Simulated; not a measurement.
Chalcopyrite CuGaS2 was calculated with BLYP (PAW).

Numerical settings: plane-wave cutoff 520 eV, 10×10×10 k mesh, Fermi–Dirac smearing 0.01 eV, no spin polarisation, scalar-relativistic PAW data made under PBE.

On both sides of the equilibrium volume: at 19.974 Å³/atom the pressure is 1.33 GPa and the direct gap at Γ 0.452 eV; at 20.790 Å³/atom they are -1.16 GPa and 0.275 eV. The fitted bulk modulus is 62.1 GPa.

**Question.** Work out the volume deformation potential of this gap and its pressure coefficient, in two ways.

**Answer.** a_V = dE_g/d ln V = (0.275 − 0.452)/ln(20.790/19.974) = -4.42 eV. Since dP = −B d ln V, dE_g/dP = −a_V/B = 71 meV/GPa. Straight from the pressures: (0.452 − 0.275)/(1.33 − (-1.16)) = 71 meV/GPa. At this level and over this range the gap at Γ widens under pressure.

Spin–orbit coupling is not included.

Note: the bulk modulus comes from volumes at which shape and atoms were relaxed.

The program is a code for electronic structure.
